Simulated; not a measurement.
The pair A = H2O (SMILES O) (first 3 atoms), B = CH4 (SMILES C); geometry from B3LYP-D3(BJ)/def2-TZVP.
(charge 0, multiplicity 1):
```xyz
8

O     -0.118     0.476    -0.550
H      0.712     0.025    -0.363
H     -0.444     0.759     0.311
C     -0.012    -0.113     2.890
H      0.997     0.201     2.621
H     -0.675     0.752     2.890
H     -0.372    -0.854     2.178
H      0.003    -0.549     3.888
```

Cores are frozen in the correlated methods. MP2 and its Hartree–Fock in aug-cc-pVQZ are density fitted.

Codes used: the program with Gaussian orbitals. Each number belongs to the level named beside it.

The counterpoise-corrected interaction energy is E(AB) − E(A in the pair's basis) − E(B in the pair's basis). Total energies (hartree):

```
level                          AB  A in the pair's basis  B in the pair's basis
-------------------  ------------  ---------------------  ---------------------
HF/aug-cc-pVTZ       -116.2732340            -76.0602414            -40.2135597
MP2/aug-cc-pVTZ      -116.7446580            -76.3291867            -40.4145404
HF/aug-cc-pVQZ       -116.2811915            -76.0655771            -40.2161850
MP2/aug-cc-pVQZ      -116.7802414            -76.3519068            -40.4273369
CCSD(T)/aug-cc-pVTZ  -116.7846460            -76.3425229            -40.4410287
```

### Question
Work out the counterpoise-corrected interaction energy at the basis-set limit: extrapolate the MP2 correlation part as X⁻³, take Hartree–Fock from the larger set, and add the CCSD(T) − MP2 difference of aug-cc-pVTZ.

### Answer

1. Differences (1 hartree = 627.509 kcal/mol): HF/aug-cc-pVTZ 0.356; MP2/aug-cc-pVTZ -0.584; HF/aug-cc-pVQZ 0.358; MP2/aug-cc-pVQZ -0.626; CCSD(T)/aug-cc-pVTZ -0.687.
2. Correlation parts, MP2 less HF: -0.940 in aug-cc-pVTZ (X = 3), -0.984 in aug-cc-pVQZ (X = 4).
3. Limit (4³·(-0.984) − 3³·(-0.940))/(4³ − 3³) = -1.016; with HF/aug-cc-pVQZ it gives -0.658.
4. CCSD(T) less MP2 in aug-cc-pVTZ: -0.103.
Result: -0.76 kcal/mol, against -0.58 at MP2/aug-cc-pVTZ. It is an estimate of this method's limit, not of the exact value.
